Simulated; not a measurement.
Input:

Input:
```yaml
crystal:
  periodic: [false, false, false]
  atoms:
    - {symbol: O, position_ang: [0.05728725, 0.81312084, -0.03996413]}
    - {symbol: O, position_ang: [0.04221979, -0.70897730, -0.01520246]}
    - {symbol: H, position_ang: [-0.79605634, -0.83314830, 0.44133267]}
basis:
  gaussian:
    orbitals: 6-31G*
hamiltonian:
  xc: {name: PBE0}
total_charge: -1
```

Question: Which total energy does the run end on?

Answer: -150.72551 Eh (PBE0/6-31G*).

It need not be the lowest isomer of its formula. Whether it binds its extra electron was not tested at this geometry.
